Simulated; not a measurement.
Input file:

```yaml
crystal:
  periodic: [false, false, false]
  atoms:
    - {symbol: Cu, position_ang: [0.030528, 0.014457, 0.347962]}
    - {symbol: N, position_ang: [-0.134346, -0.124232, -1.448635]}
    - {symbol: H, position_ang: [-0.057726, 0.814937, -1.806675]}
basis:
  gaussian: {orbitals: 6-31G}
correlation: {method: sc_nevpt2, electrons: valence, active_space: {window: {electrons: 3, orbitals: 3}}}
magnetization: {spin_polarized: true, initial_magnetization: 1}
```

```sh
$ dft run in.yaml --threads 1 --pin off --events-out ev --progress --plain --max-ram 2393MiB
```

How does this run end?

Refused. The input was made wrong on purpose (active space on unrestricted orbitals), so the run isn't a sound calculation of what was asked.
```
Error: invalid value for `correlation.active_space`: it starts from restricted Hartree–Fock orbitals; set hamiltonian.xc: hf without magnetization.spin_polarized
```

Timing: the run behind this (3 atoms in its input) lasted 0.03 s of wall time on one thread of Arm Neoverse V1. The host was shared, and the program was a development build.
